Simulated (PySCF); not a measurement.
# Two probes of the same atoms: core binding energy and nuclear shielding

Compound: 1-isocyanoprop-2-yne, C4H3N.
Bonds: C1–N2 (triple), N2–C3, C3–C4, C4–C5 (triple). Hydrogens: H6, H7 on C3; H8 on C5.

Binding energies: delta-SCF UKS SCAN, pcX-2 on the ionised atom, pcseg-1 elsewhere, spin-free X2C (PySCF). Shieldings: GIAO PBE0/pcSseg-1, non-relativistic, same geometry.

```tsv
atom	isotropic shielding (ppm)
C1	-0.5
C3	153.7
C4	106.8
C5	104.0
```

Q: What are the C 1s binding energies of these atoms?

A: 
```json
{"atom": "C5", "environment": "terminal alkyne carbon", "C 1s (eV)": "291.09", "isotropic shielding (ppm)": "104.0"}
{"atom": "C4", "environment": "alkyne carbon", "C 1s (eV)": "291.47", "isotropic shielding (ppm)": "106.8"}
{"atom": "C1", "environment": "isocyanide carbon", "C 1s (eV)": "292.36", "isotropic shielding (ppm)": "-0.5"}
{"atom": "C3", "environment": "sp3 carbon bound to nitrogen", "C 1s (eV)": "294.07", "isotropic shielding (ppm)": "153.7"}
```

Q: Among the listed atoms, is the one with the highest binding energy also the least shielded?

A: No. The highest binding energy is at C3 (294.07 eV, shielding 153.7 ppm), the lowest shielding at C1 (-0.5 ppm, 292.36 eV).

By binding energy: C5 < C4 < C1 < C3. By shielding: C1 < C5 < C4 < C3.

The unrestricted hole states depart most from a pure doublet (⟨S²⟩ = 0.75; over 0.85 named) for C 1s of C1 (0.87) and C 1s of C4 (0.87), which makes these values less certain. Geometry: PBE0-D3(BJ)/def2-SVP; no solvent, vibrations or thermal averaging.

Time and hardware: of two timed runs behind this (inputs of 8 atoms), the shorter took 4.8 s of wall time and the longer 17 s, on one thread of Arm Neoverse V1. Among them: PBE0/pcSseg-1 NMR shielding, 4.8 s. The hosts were shared, so the times are rough.
